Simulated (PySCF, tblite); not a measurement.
# CH₆GeN₂: Lewis adducts

Aim: compute the Lewis adducts of CH₆GeN₂ (`N=[CH][GeH2][NH2]`).

Computed with tblite 0.8.0 and PySCF 2.14.0 and routines of our own; the level stands in each step. Atoms count from 0.

### 1 The system as given

10 atoms, charge 0, multiplicity 1; geometry from: start built from the parent or by distance geometry.

### 2 Geometry optimisation with GFN2-xTB

The job: settings as JSON, then the geometry in Å.

```
{"job": {"kind": "relax", "xc": "GFN2-xTB", "basis": "xTB"}, "charge": 0, "multiplicity": 1}
N     -2.100700    -0.062200    -0.444000
C     -1.273300     0.150100     0.474200
Ge     0.519300    -0.630700     0.405900
N      1.767400     0.757900     0.370000
H     -1.886900    -0.633500    -1.250800
H     -1.543600     0.750200     1.342900
H      0.734900    -1.525600     1.625700
H      0.651600    -1.456400    -0.886100
H      1.616000     1.305200     1.250100
H      1.533000     1.354200    -0.418000
```

Started as:

```sh
OMP_NUM_THREADS=1 python redox_run.py task.json out
```

This one command runs all jobs of the session in turn.

Standard output:

```text
step      E/eV     max force
  0    -351.05323    1.870
  1    -351.14228    1.037
  2    -351.19590    0.914
  3    -351.22058    0.579
  4    -351.23377    0.447
  5    -351.24283    0.305
  6    -351.25113    0.385
  7    -351.26113    0.347
  8    -351.27104    0.444
  9    -351.28086    0.377
 10    -351.28631    0.173
 11    -351.28900    0.186
 12    -351.29143    0.161
 13    -351.29434    0.185
 14    -351.29670    0.145
 15    -351.29810    0.093
 16    -351.29910    0.096
 17    -351.30036    0.117
 18    -351.30186    0.139
 19    -351.30313    0.099
 20    -351.30398    0.079
 21    -351.30474    0.079
 22    -351.30593    0.148
 23    -351.30786    0.210
 24    -351.31000    0.196
 25    -351.31123    0.103
 26    -351.31161    0.037
 27    -351.31173    0.037
 28    -351.31185    0.038
 29    -351.31200    0.043
 30    -351.31212    0.029
 31    -351.31219    0.023
 32    -351.31223    0.019
 33    -351.31227    0.025
 34    -351.31232    0.025
 35    -351.31236    0.015
 36    -351.31239    0.018
 37    -351.31243    0.023
 38    -351.31248    0.030
 39    -351.31255    0.029
 40    -351.31261    0.018
 41    -351.31265    0.016
 42    -351.31269    0.026
 43    -351.31274    0.033
 44    -351.31279    0.026
 45    -351.31283    0.011
 46    -351.31284    0.009
```

Along the way: (not every step is listed)

```
step  energy from step 0 (eV)  largest force (eV/Å)
   0                   0.0000                1.8703
   1                  -0.0891                1.0372
   2                  -0.1427                0.9144
   3                  -0.1673                0.5787
   4                  -0.1805                0.4466
   5                  -0.1896                0.3055
   6                  -0.1979                0.3848
   7                  -0.2079                0.3469
   8                  -0.2178                0.4444
  11                  -0.2358                0.1865
  14                  -0.2435                0.1453
  17                  -0.2471                0.1173
  20                  -0.2508                0.0794
  23                  -0.2546                0.2097
  26                  -0.2584                0.0371
  29                  -0.2588                0.0429
  32                  -0.2590                0.0190
  35                  -0.2591                0.0148
  38                  -0.2593                0.0296
  41                  -0.2594                0.0158
  42                  -0.2595                0.0257
  43                  -0.2595                0.0326
  44                  -0.2596                0.0258
  45                  -0.2596                0.0114
  46                  -0.2596                0.0088
```

Distances of close pairs at the start and the end, largest changes first:

```
  bond  before (Å)  after (Å)  change (Å)
Ge2–N3       1.867      1.815      -0.053
C1–Ge2       1.956      2.004      +0.047
 N3–H8       1.047      1.011      -0.037
Ge2–H7       1.539      1.509      -0.030
Ge2–H6       1.528      1.505      -0.023
 N0–H4       1.011      1.022      +0.011
 N3–H9       1.016      1.011      -0.005
 N0–C1       1.254      1.252      -0.002
```

The end geometry stands in the next job.

### 3 Vibrational analysis with GFN2-xTB

The job: settings as JSON, then the geometry in Å.

```
{"job": {"kind": "ir", "xc": "GFN2-xTB", "basis": "xTB"}, "charge": 0, "multiplicity": 1}
N     -2.279674    -0.067518    -0.448247
C     -1.406101     0.065703     0.438239
Ge     0.491066    -0.578749     0.416683
N      1.760427     0.717981     0.382926
H     -1.979482    -0.596204    -1.269699
H     -1.718341     0.627559     1.318965
H      0.814625    -1.389121     1.642594
H      0.727838    -1.388211    -0.834877
H      1.874826     1.263796     1.225712
H      1.732581     1.354073    -0.402297
```

Standard output:

```text
mode    cm-1     km/mol
  1      56.9      0.80
  2     143.3     14.76
  3     174.8     55.06
  4     259.0      0.50
  5     393.4     30.82
  6     523.7     28.39
  7     540.8    118.64
  8     582.8    153.25
  9     644.6     64.29
 10     659.8     42.14
 11     719.5    273.28
 12     786.1    170.16
 13     816.6     82.11
 14    1099.9     45.71
 15    1153.0     84.80
 16    1340.0     87.99
 17    1497.3     29.27
 18    1700.1    141.76
 19    1909.0    292.79
 20    1985.1    549.92
 21    2931.4     68.30
 22    3262.3     21.14
 23    3417.7      2.77
 24    3443.2      2.13
ZPE 179.682  H(298)-E 200.180  G(298)-E 99.603 kJ/mol  S 337.33 J/(mol K)
```

The strongest bands and the atoms that carry them (share of the mass-weighted mode):

```
cm⁻¹  km/mol                               atoms
 541   118.6  H9 27 %, N3 26 %, H6 15 %, H8 12 %
 583   153.2  C1 27 %, N3 16 %, H4 13 %, H5 13 %
 720   273.3           H7 39 %, H6 32 %, N3 11 %
 786   170.2                    H7 51 %, H6 45 %
1340    88.0  H5 46 %, H4 32 %, C1 11 %, N0 10 %
1700   141.8                    C1 53 %, N0 43 %
1909   292.8                    H7 63 %, H6 34 %
1985   549.9                    H6 65 %, H7 34 %
```

### 4 Relaxing the molecule at PBE0-D3(BJ)/ma-def2-SVP

The job, as its differences from that of step 3:

```diff
@@ -1,2 +1,2 @@
-{"job": {"kind": "ir", "xc": "GFN2-xTB", "basis": "xTB"}, "charge": 0, "multiplicity": 1}
+{"job": {"xc": "PBE0", "basis": "ma-def2-SVP", "d3": "d3bj", "grid": 1, "kind": "geom"}, "charge": 0, "multiplicity": 1}
 N     -2.279674    -0.067518    -0.448247
```

Standard output:

```text
step   0  E = -2227.39605419  max force = 0.025097
step   1  E = -2227.39871441  max force = 0.005836
step   2  E = -2227.39900227  max force = 0.000655
step   3  E = -2227.39903413  max force = 0.000427
step   4  E = -2227.39905871  max force = 0.000491
step   5  E = -2227.39906233  max force = 0.000201
optimisation converged
```

It took 38 s on 1 thread of AMD EPYC 7R43, shared host.

Along the way:

```
step  energy from step 0 (eV)  largest force component (eV/Å)
   0                   0.0000                          1.2905
   1                  -0.0724                          0.3001
   2                  -0.0802                          0.0337
   3                  -0.0811                          0.0220
   4                  -0.0818                          0.0252
   5                  -0.0819                          0.0103
```

Distances of close pairs at the start and the end, largest changes first:

```
  bond  before (Å)  after (Å)  change (Å)
Ge2–H7       1.509      1.542      +0.033
Ge2–H6       1.505      1.538      +0.033
C1–Ge2       2.004      1.979      -0.025
Ge2–N3       1.815      1.836      +0.021
 N0–C1       1.252      1.271      +0.019
 C1–H5       1.090      1.107      +0.017
 N0–H4       1.022      1.028      +0.006
 N3–H8       1.011      1.015      +0.004
```

The next job starts from the end point, and lists it.

```
                         at the end point                 value
  point group (found at 0.08 Å tolerance)                    C1
rotational constants (GHz, main isotopes)  11.619, 2.742, 2.458
                        dipole moment (D)                  1.72
```

### 5 Harmonic vibrations (CH6GeN2): PBE0-D3(BJ)/ma-def2-SVP

The job: settings as JSON, then the geometry in Å.

```
{"job": {"xc": "PBE0", "basis": "ma-def2-SVP", "d3": "d3bj", "grid": 2, "kind": "hessian"}, "charge": 0, "multiplicity": 1}
N     -2.248789    -0.029929    -0.515945
C     -1.378095     0.148552     0.392365
Ge     0.455698    -0.595991     0.401670
N      1.770750     0.685428     0.421403
H     -1.894082    -0.640334    -1.262827
H     -1.678044     0.798871     1.236540
H      0.688919    -1.459265     1.652720
H      0.575763    -1.405538    -0.905522
H      2.002741     1.087098     1.324268
H      1.718788     1.418018    -0.279648
```

Standard output:

```text
coarse grid: 37672 points
cycle   1  E = -2227.3408247458  dE = -4.119e-01  |g| = 5.612e-01  |ddm| = 3.196e+00
cycle   2  E = -2227.2574486432  dE =  8.338e-02  |g| = 8.377e-01  |ddm| = 1.440e+00
cycle   3  E = -2227.3957004092  dE = -1.383e-01  |g| = 1.224e-01  |ddm| = 8.582e-01
cycle   4  E = -2227.3987533475  dE = -3.053e-03  |g| = 3.763e-02  |ddm| = 1.252e-01
cycle   5  E = -2227.3990165099  dE = -2.632e-04  |g| = 1.422e-02  |ddm| = 4.682e-02
cycle   6  E = -2227.3990603771  dE = -4.387e-05  |g| = 2.912e-03  |ddm| = 1.412e-02
cycle   7  E = -2227.3990622749  dE = -1.898e-06  |g| = 4.181e-04  |ddm| = 4.358e-03
final grid: 78464 points
cycle   8  E = -2227.3990164729  dE =  4.649e-09  |g| = 5.285e-04  |ddm| = 1.809e-03
cycle   9  E = -2227.3990163765  dE =  9.637e-08  |g| = 8.297e-04  |ddm| = 1.309e-03
cycle  10  E = -2227.3990165431  dE = -1.665e-07  |g| = 1.217e-04  |ddm| = 7.795e-04
cycle  11  E = -2227.3990165466  dE = -3.562e-09  |g| = 1.781e-05  |ddm| = 1.349e-04
cycle  12  E = -2227.3990165467  dE = -5.548e-11  |g| = 5.672e-06  |ddm| = 2.091e-05
converged SCF energy = -2227.3990165467

mode    cm-1
  1      70.8
  2     161.2
  3     167.6
  4     287.3
  5     448.1
  6     453.3
  7     590.5
  8     634.8
  9     690.2
 10     738.0
 11     798.6
 12     846.8
 13     904.0
 14    1160.1
 15    1194.8
 16    1381.9
 17    1550.9
 18    1709.8
 19    2143.3
 20    2167.0
 21    3060.3
 22    3450.7
 23    3599.0
 24    3704.6
ZPE 190.886  H(298)-E 210.683  G(298)-E 111.348 kJ/mol  S 333.17 J/(mol K)
```

Run time: 3 min. Hardware: 1 thread of AMD EPYC 7R43, shared host; peak memory 1.7 GiB.

Zero-point energy 190.89 kJ/mol (xTB gave 179.68).

### 6 Geometry optimisation with GFN2-xTB

This step treats CH₃−, `[CH3-]`.

The job: settings as JSON, then the geometry in Å.

```
{"job": {"kind": "relax", "xc": "GFN2-xTB", "basis": "xTB"}, "charge": -1, "multiplicity": 1}
C      0.027200     0.007900     0.267000
H      1.023800    -0.155000    -0.116000
H     -0.617000    -0.825100    -0.083400
H     -0.413600     0.981800    -0.113400
```

Standard output:

```text
step      E/eV     max force
  0    -101.02231    2.180
  1    -101.10069    1.383
  2    -101.16277    0.484
  3    -101.17135    0.432
  4    -101.17814    0.217
  5    -101.18012    0.077
  6    -101.18028    0.037
  7    -101.18031    0.011
  8    -101.18032    0.006
```

Relaxation path:

```
step  energy from step 0 (eV)  largest force (eV/Å)
   0                   0.0000                2.1802
   1                  -0.0784                1.3834
   2                  -0.1405                0.4838
   3                  -0.1490                0.4321
   4                  -0.1558                0.2173
   5                  -0.1578                0.0771
   6                  -0.1580                0.0373
   7                  -0.1580                0.0106
   8                  -0.1580                0.0057
```

Close pairs (by a distance rule), those that changed most:

```
 bond  before (Å)  after (Å)  change (Å)
C0–H1       1.080      1.146      +0.066
C0–H2       1.110      1.146      +0.036
C0–H3       1.135      1.146      +0.011
```

The end geometry stands in the next job.

### 7 Vibrational analysis with GFN2-xTB

The job: settings as JSON, then the geometry in Å.

```
{"job": {"kind": "ir", "xc": "GFN2-xTB", "basis": "xTB"}, "charge": -1, "multiplicity": 1}
C      0.011892     0.008874     0.369951
H      1.020904    -0.134785    -0.154118
H     -0.622212    -0.813711    -0.114189
H     -0.390116     0.949167    -0.147352
```

Standard output:

```text
mode    cm-1     km/mol
  1    1317.2     37.16
  2    1605.1     87.76
  3    1605.7     87.93
  4    2337.7   1009.11
  5    2337.9   1008.14
  6    2465.8     84.13
ZPE 69.799  H(298)-E 79.759  G(298)-E 22.021 kJ/mol  S 193.66 J/(mol K)
```

The strongest bands and the atoms that carry them (share of the mass-weighted mode):

```
cm⁻¹  km/mol                               atoms
1317    37.2  H3 27 %, H1 27 %, H2 27 %, C0 18 %
1605    87.8           H3 43 %, H1 39 %, H2 10 %
1606    87.9           H2 52 %, H1 23 %, H3 19 %
2338  1009.1                    H1 56 %, H3 32 %
2338  1008.1                    H2 57 %, H3 30 %
2466    84.1           H2 33 %, H3 33 %, H1 33 %
```

### 8 Geometry optimisation at PBE0-D3(BJ)/ma-def2-SVP

This step treats CH3−, `[CH3-]`.

The job: settings as JSON, then the geometry in Å.

```
{"job": {"xc": "PBE0", "basis": "ma-def2-SVP", "d3": "d3bj", "grid": 1, "kind": "geom"}, "charge": -1, "multiplicity": 1}
C      0.011892     0.008874     0.369951
H      1.020904    -0.134785    -0.154118
H     -0.622212    -0.813711    -0.114189
H     -0.390116     0.949167    -0.147352
```

Standard output:

```text
step   0  E = -39.74743337  max force = 0.028037
step   1  E = -39.74916749  max force = 0.012588
step   2  E = -39.74984340  max force = 0.004547
step   3  E = -39.74999671  max force = 0.002088
step   4  E = -39.75001481  max force = 0.000865
step   5  E = -39.75001674  max force = 0.000125
optimisation converged
```

It took 1.5 s on 1 thread of AMD EPYC 7R43, shared host.

Relaxation path:

```
step  energy from step 0 (eV)  largest force component (eV/Å)
   0                   0.0000                          1.4417
   1                  -0.0472                          0.6473
   2                  -0.0656                          0.2338
   3                  -0.0698                          0.1074
   4                  -0.0702                          0.0445
   5                  -0.0703                          0.0064
```

Close pairs (by a distance rule), those that changed most:

```
 bond  before (Å)  after (Å)  change (Å)
C0–H3       1.146      1.112      -0.034
C0–H1       1.146      1.112      -0.034
C0–H2       1.146      1.112      -0.034
```

The end geometry stands in the next job.

```
                         at the end point                value
  point group (found at 0.08 Å tolerance)                  C3v
rotational constants (GHz, main isotopes)  252.2, 251.9, 153.6
```

### 9 Harmonic vibrations (CH₃−): PBE0-D3(BJ)/ma-def2-SVP

The job: settings as JSON, then the geometry in Å.

```
{"job": {"xc": "PBE0", "basis": "ma-def2-SVP", "d3": "d3bj", "grid": 2, "kind": "hessian"}, "charge": -1, "multiplicity": 1}
C      0.132473    -0.101303     0.226832
H      0.872309    -0.010293    -0.598983
H     -0.683927    -0.781647    -0.101811
H     -0.300412     0.903247     0.428426
```

Standard output:

```text
coarse grid: 2952 points
cycle   1  E = -39.6300159386  dE = -1.044e-01  |g| = 5.493e-01  |ddm| = 1.601e+00
cycle   2  E = -39.3359456765  dE =  2.941e-01  |g| = 1.016e+00  |ddm| = 2.922e+00
cycle   3  E = -39.7426731596  dE = -4.067e-01  |g| = 4.022e-02  |ddm| = 2.512e+00
cycle   4  E = -39.7435272893  dE = -8.541e-04  |g| = 8.000e-03  |ddm| = 1.727e-01
cycle   5  E = -39.7435428731  dE = -1.558e-05  |g| = 2.680e-03  |ddm| = 1.109e-02
cycle   6  E = -39.7435450008  dE = -2.128e-06  |g| = 7.346e-04  |ddm| = 3.839e-03
final grid: 27328 points
cycle   7  E = -39.7500081730  dE = -2.566e-06  |g| = 3.184e-03  |ddm| = 9.447e-03
cycle   8  E = -39.7500023860  dE =  5.787e-06  |g| = 5.374e-03  |ddm| = 8.905e-03
cycle   9  E = -39.7500113056  dE = -8.920e-06  |g| = 5.188e-05  |ddm| = 5.908e-03
cycle  10  E = -39.7500113081  dE = -2.477e-09  |g| = 1.952e-05  |ddm| = 2.224e-04
cycle  11  E = -39.7500113084  dE = -2.870e-10  |g| = 3.877e-06  |ddm| = 9.113e-05
cycle  12  E = -39.7500113084  dE = -1.456e-11  |g| = 8.003e-07  |ddm| = 1.861e-05
converged SCF energy = -39.7500113084

mode    cm-1
  1     792.4
  2    1402.7
  3    1403.3
  4    2930.6
  5    3040.5
  6    3042.0
ZPE 75.434  H(298)-E 85.600  G(298)-E 27.813 kJ/mol  S 193.82 J/(mol K)
```

Wall time 3.2 s (1 thread of AMD EPYC 7R43, shared host); peak memory 0.56 GiB.

Zero-point energy 75.43 kJ/mol (xTB gave 69.80).

(Part 1 of 4 ends here.)
